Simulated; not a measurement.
One start relaxed at several levels (unnamed code in def2-TZVP; correlated levels with the program's default frozen cores; the program runs unrestricted): [NaCl]+, multiplicity 2.

```xyz
2

Na    -0.6923    -0.6120    -0.6526
Cl     0.6923     0.6120     0.6526
```
Charge +1, spin multiplicity 2.

CCSD(T) started from a stationary point reached with PBE0/def2-TZVP. Bonds are judged by distance (1.2 times the sum of covalent radii, 1.32 for bridging hydrogen, 1.5 where pieces are held stiffly; atoms across a flat four-ring of two O, N, S or halogen bridges, and doubly bridged s-block atoms, are not joined).

The multiplicity alone is fixed; the levels may sit in different spatial states.

```tsv
level	first stationary point	lowering from it (kcal/mol)	final structure	point group	Cl–Na bonds (Å)	lowest mode (cm⁻¹)	rough cost (core-s, shared machine)
PBE	minimum	0.0	same bonds	C∞v	2.809	153	30
r2SCAN	minimum	0.0	same bonds	C∞v	2.816	148	50
B3LYP (VWN5)	minimum	0.0	same bonds	C∞v	2.808	151	20
PBE0	minimum	0.0	same bonds	C∞v	2.803	151	30
CCSD(T)	minimum	0.0	same bonds	C∞v	2.835	143	200 (from a pre-relaxed start)
```

No other multiplicity that converged ends lower.
PBE, B3LYP (VWN5), PBE0: At the end point <S²> = 0.75.
r2SCAN: At the end point <S²> = 0.76.
CCSD(T): At the end point <S²> of the reference = 0.76.
CCSD(T): Frozen core orbitals: 6, fewer than the noble-gas cores hold.
